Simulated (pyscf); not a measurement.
Single points on ωB97X-D3(BJ)/def2-SVP structures (PySCF, gas phase).

Question: Estimate by transition-state theory the rate constant of H₄O₂Si₂ (SMILES O1[SiH2]O[SiH2]1) + F–C•(F)–F (SMILES F[C](F)F) → CH₃F₃O₂Si₂ (SMILES FC(F)(F)[SiH]1O[SiH2]O1) + H• (SMILES [H]) (doublet surface; H–Si broken, C–Si formed) at 1200 K, with ωB97M-D3(BJ)/def2-TZVP energies (ideal gas, 1 atm, RRHO with modes under 100 cm⁻¹ raised to 100, one conformer, R ln 2 for chiral ones without a mode under 150 cm⁻¹; no tunnelling).

Answer: The electronic barrier is 19.0 kcal/mol and the thermal terms add +41.9, so ΔG‡ = 60.9 kcal/mol. With k_BT/h = 2.50e+13 s⁻¹ and RT = 2.385 kcal/mol, and a volume of 1.64e-19 cm³ per molecule at 1 atm, k = 3.3e-17 cm³ molecule⁻¹ s⁻¹. Wigner's tunnelling factor for 396i cm⁻¹ would be 1.01. A shift of 1 kcal/mol in the barrier changes k by a factor 1.5. On the reactant side the descent ends in a loose complex of the two reactants, 2.2 kcal/mol under the separated species and 20.8 kcal/mol under the saddle at ωB97X-D3(BJ)/def2-TZVP. On the product side the descent ends in a loose complex of the two products, 0.2 kcal/mol under the separated species and 10.9 kcal/mol under the saddle at ωB97X-D3(BJ)/def2-TZVP. Both four-membered rings are held together by Si–O bonds; their two Si atoms sit close to each other across the ring. This is the saddle that the search found; another between the same sides may lie lower. The angle at the attacked Si is 68° (front-side attack).
